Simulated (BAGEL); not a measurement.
# B3LYP/cc-pVDZ (density fitting with cc-pvqz-jkfit) run of C5H8 (SMILES C=CC(=C)C)

What is the energy change on altering one bond length of C5H8 at B3LYP/cc-pVDZ (density fitting with cc-pvqz-jkfit)? 

The results are computed with BAGEL 1.2.2.

## Step 1: The system as given

C5H8: 13 atoms, total charge 0, spin state singlet. SMILES: `C=CC(=C)C`. Geometry: relaxed at PBE0-D4/def2-TZVP. This is one conformer, not always the lowest.

Bond lengths: C1–C2 1.332 Å, C2–C3 1.459 Å, C3–C4 1.336 Å, C3–C5 1.496 Å, C1–H6 1.083 Å, C1–H7 1.084 Å, C2–H8 1.088 Å, C4–H9 1.085 Å, C4–H10 1.084 Å, C5–H11 1.090 Å, C5–H12 1.094 Å, C5–H13 1.094 Å. Some angles: C1–C2–C3 125.6°, C2–C3–C4 119.6°, C2–C3–C5 118.6°, C4–C3–C5 121.8°, C1–C2–H8 119.0°, C3–C2–H8 115.4°, C2–C1–H6 121.1°, C2–C1–H7 122.1°, C3–C4–H9 121.2°, C3–C4–H10 121.7°.

## Step 2: The energy at B3LYP/cc-pVDZ (density fitting with cc-pvqz-jkfit)

File calc.json:

```json
{ "bagel" : [

{
  "title" : "molecule",
  "basis" : "cc-pvdz.json",
  "df_basis" : "cc-pvqz-jkfit",
  "angstrom" : "true",
  "geometry" : [
    { "atom" : "C", "xyz" : [      -1.944730,       0.066680,      -0.417780 ] },
    { "atom" : "C", "xyz" : [      -0.970180,       0.497500,       0.381270 ] },
    { "atom" : "C", "xyz" : [       0.437750,       0.129440,       0.277840 ] },
    { "atom" : "C", "xyz" : [       1.318130,       0.634550,       1.146700 ] },
    { "atom" : "C", "xyz" : [       0.854270,      -0.810460,      -0.808650 ] },
    { "atom" : "H", "xyz" : [      -2.969230,       0.387880,      -0.274660 ] },
    { "atom" : "H", "xyz" : [      -1.757170,      -0.617240,      -1.237820 ] },
    { "atom" : "H", "xyz" : [      -1.215330,       1.183400,       1.188850 ] },
    { "atom" : "H", "xyz" : [       1.005270,       1.315640,       1.930610 ] },
    { "atom" : "H", "xyz" : [       2.371510,       0.383350,       1.100100 ] },
    { "atom" : "H", "xyz" : [       1.926500,      -1.002680,      -0.769950 ] },
    { "atom" : "H", "xyz" : [       0.613330,      -0.401390,      -1.794270 ] },
    { "atom" : "H", "xyz" : [       0.329890,      -1.766670,      -0.722260 ] }
  ]
},

{
  "title" : "ks",
  "xc_func" : "b3lyp"
},

{
  "title" : "print",
  "file" : "orbitals.molden",
  "orbitals" : "true"
}

]}
```

The basis set cc-pVDZ is read from a file made from the Basis Set Exchange's data (not shown).

On the command line:

```
BAGEL_NUM_THREADS=1 BAGEL calc.json > calc.out
```

The program printed:

```text
* using 1 threads per process

  ===============================================================
  ===============================================================

  *** Geometry ***

  { "atom" : "C", "xyz" : [     -3.675007,      0.126007,     -0.789490 ] },
  { "atom" : "C", "xyz" : [     -1.833374,      0.940139,      0.720496 ] },
  { "atom" : "C", "xyz" : [      0.827228,      0.244606,      0.525042 ] },
  { "atom" : "C", "xyz" : [      2.490905,      1.199126,      2.166949 ] },
  { "atom" : "C", "xyz" : [      1.614336,     -1.531547,     -1.528127 ] },
  { "atom" : "H", "xyz" : [     -5.611032,      0.732987,     -0.519032 ] },
  { "atom" : "H", "xyz" : [     -3.320570,     -1.166415,     -2.339141 ] },
  { "atom" : "H", "xyz" : [     -2.296641,      2.236302,      2.246601 ] },
  { "atom" : "H", "xyz" : [      1.899685,      2.486199,      3.648324 ] },
  { "atom" : "H", "xyz" : [      4.481504,      0.724427,      2.078888 ] },
  { "atom" : "H", "xyz" : [      3.640557,     -1.894791,     -1.454995 ] },
  { "atom" : "H", "xyz" : [      1.159026,     -0.758517,     -3.390679 ] },
  { "atom" : "H", "xyz" : [      0.623402,     -3.338522,     -1.364874 ] },

  Number of auxiliary basis functions:      938

  Since a DF basis is specified, we compute 2- and 3-index integrals:
    o Being stored without compression. Storage requirement is 0.091 GB

  Number of basis functions:      110
  Number of electrons      :       38

    * METHOD: MOLECULE                             1.06

  *** Kohn-Sham DFT ***

    * Removing 25730 points whose weight is below 1.00e-10
    * Grid points: 168048

  === Nuclear Repulsion ===
   161.1528255653

       - DIIS with orbital gradients will be used.

  === KS iteration (b3lyp / cc-pvdz.json) ===
      0       -154.49838360          0.10069485           0.76
      1       -157.85920288          0.13615349           0.73
      2       -155.48738656          0.14653530           0.73
      3       -192.97397512          0.05579148           0.74
      4       -194.79963495          0.02392334           0.74
      5       -195.16976583          0.01266216           0.74
      6       -195.27403739          0.00781901           0.73
      7       -195.31244122          0.00262903           0.73
      8       -195.31796109          0.00052048           0.72
      9       -195.31817369          0.00015409           0.72
     10       -195.31818938          0.00006531           0.71
     11       -195.31819243          0.00001369           0.72
     12       -195.31819246          0.00001219           0.72
     13       -195.31819256          0.00000190           0.72
     14       -195.31819256          0.00000105           0.74
     15       -195.31819256          0.00000037           0.74
     16       -195.31819256          0.00000020           0.74
     17       -195.31819256          0.00000004           0.74
     18       -195.31819256          0.00000001           0.73
     19       -195.31819256          0.00000001           0.73
    * SCF iteration converged.

    * Permanent dipole moment:
           (   -0.033171,     0.067572,     0.077675) a.u.

    * METHOD: KS                                  15.89

    * METHOD: PRINT                                0.02

  ===============================================================
```

Run time: 17 s. Hardware: 1 thread of Arm Neoverse V2, shared host; peak memory 0.83 GiB.

## Step 3: The distorted shape at the same level

File calc.json:

```json
{ "bagel" : [

{
  "title" : "molecule",
  "basis" : "cc-pvdz.json",
  "df_basis" : "cc-pvqz-jkfit",
  "angstrom" : true,
  "geometry" : [
    { "atom" : "C", "xyz" : [   -2.367119,    0.177101,   -0.386750 ] },
    { "atom" : "C", "xyz" : [   -1.392569,    0.607921,    0.412300 ] },
    { "atom" : "C", "xyz" : [    0.437750,    0.129440,    0.277840 ] },
    { "atom" : "C", "xyz" : [    1.318130,    0.634550,    1.146700 ] },
    { "atom" : "C", "xyz" : [    0.854270,   -0.810460,   -0.808650 ] },
    { "atom" : "H", "xyz" : [   -3.391619,    0.498301,   -0.243630 ] },
    { "atom" : "H", "xyz" : [   -2.179559,   -0.506819,   -1.206790 ] },
    { "atom" : "H", "xyz" : [   -1.637719,    1.293821,    1.219880 ] },
    { "atom" : "H", "xyz" : [    1.005270,    1.315640,    1.930610 ] },
    { "atom" : "H", "xyz" : [    2.371510,    0.383350,    1.100100 ] },
    { "atom" : "H", "xyz" : [    1.926500,   -1.002680,   -0.769950 ] },
    { "atom" : "H", "xyz" : [    0.613330,   -0.401390,   -1.794270 ] },
    { "atom" : "H", "xyz" : [    0.329890,   -1.766670,   -0.722260 ] }
  ]
},
{
  "title" : "ks",
  "xc_func" : "b3lyp"
},
{
  "title" : "print",
  "file" : "orbitals.molden",
  "orbitals" : true
}

]}
```

The basis set cc-pVDZ is read from a file made from the Basis Set Exchange's data (not shown).

On the command line:

```
BAGEL_NUM_THREADS=1 BAGEL calc.json > calc.out
```

The program printed:

```text
* using 1 threads per process

  ===============================================================
  ===============================================================

  *** Geometry ***

  { "atom" : "C", "xyz" : [     -4.473207,      0.334672,     -0.730852 ] },
  { "atom" : "C", "xyz" : [     -2.631574,      1.148804,      0.779134 ] },
  { "atom" : "C", "xyz" : [      0.827228,      0.244606,      0.525042 ] },
  { "atom" : "C", "xyz" : [      2.490905,      1.199126,      2.166949 ] },
  { "atom" : "C", "xyz" : [      1.614336,     -1.531547,     -1.528127 ] },
  { "atom" : "H", "xyz" : [     -6.409231,      0.941652,     -0.460394 ] },
  { "atom" : "H", "xyz" : [     -4.118770,     -0.957749,     -2.280503 ] },
  { "atom" : "H", "xyz" : [     -3.094840,      2.444967,      2.305239 ] },
  { "atom" : "H", "xyz" : [      1.899685,      2.486199,      3.648324 ] },
  { "atom" : "H", "xyz" : [      4.481504,      0.724427,      2.078888 ] },
  { "atom" : "H", "xyz" : [      3.640557,     -1.894791,     -1.454995 ] },
  { "atom" : "H", "xyz" : [      1.159026,     -0.758517,     -3.390679 ] },
  { "atom" : "H", "xyz" : [      0.623402,     -3.338522,     -1.364874 ] },

  Number of auxiliary basis functions:      938

  Since a DF basis is specified, we compute 2- and 3-index integrals:
    o Being stored without compression. Storage requirement is 0.091 GB

  Number of basis functions:      110
  Number of electrons      :       38

    * METHOD: MOLECULE                             1.16

  *** Kohn-Sham DFT ***

    * Removing 24684 points whose weight is below 1.00e-10
    * Grid points: 169094

  === Nuclear Repulsion ===
   151.4668226747

       - DIIS with orbital gradients will be used.

  === KS iteration (b3lyp / cc-pvdz.json) ===
      0       -157.73856332          0.09177854           0.81
      1       -160.57093304          0.13287370           0.79
      2       -157.08868524          0.13428293           0.79
      3       -187.97205230          0.08201928           0.78
      4       -192.86841657          0.04432411           0.78
      5       -194.08674537          0.03508204           0.77
      6       -195.18249222          0.01013552           0.78
      7       -195.22529864          0.00691330           0.78
      8       -195.26131077          0.00182680           0.78
      9       -195.26367263          0.00102107           0.77
     10       -195.26451123          0.00035963           0.78
     11       -195.26459702          0.00015185           0.76
     12       -195.26461472          0.00001814           0.77
     13       -195.26461494          0.00000725           0.77
     14       -195.26461498          0.00000302           0.78
     15       -195.26461498          0.00000279           0.77
     16       -195.26461499          0.00000053           0.78
     17       -195.26461499          0.00000019           0.78
     18       -195.26461499          0.00000005           0.78
     19       -195.26461499          0.00000003           0.78
     20       -195.26461499          0.00000001           0.77
    * SCF iteration converged.

    * Permanent dipole moment:
           (   -0.014316,     0.093003,     0.114806) a.u.

    * METHOD: KS                                  17.60

    * METHOD: PRINT                                0.02

  ===============================================================
```

It took 19 s on 1 thread of Arm Neoverse V2, shared host; peak memory 0.84 GiB.

## Step 4: Outcome

Level: B3LYP/cc-pVDZ (density fitting with cc-pvqz-jkfit).

| quantity | value |
| --- | --- |
| first shape: total energy | -195.31819 Eh |
| first shape: dipole moment | 0.27 D |
| first shape: HOMO energy | -6.35 eV |
| first shape: LUMO energy | -0.71 eV |
| first shape: HOMO–LUMO gap | 5.64 eV |
| distorted shape: total energy | -195.26461 Eh |
| distorted shape: dipole moment | 0.38 D |
| distorted shape: HOMO energy | -6.75 eV |
| distorted shape: LUMO energy | -0.22 eV |
| distorted shape: HOMO–LUMO gap | 6.54 eV |
| energy change with the C2–C3 bond stretched from 1.459 to 1.897 Å | 1.458 eV |

In words: With the C2–C3 bond stretched from 1.459 to 1.897 Å the energy rises by 1.46 eV (141 kJ/mol). The first shape isn't relaxed at this level, so the change isn't measured from a minimum.
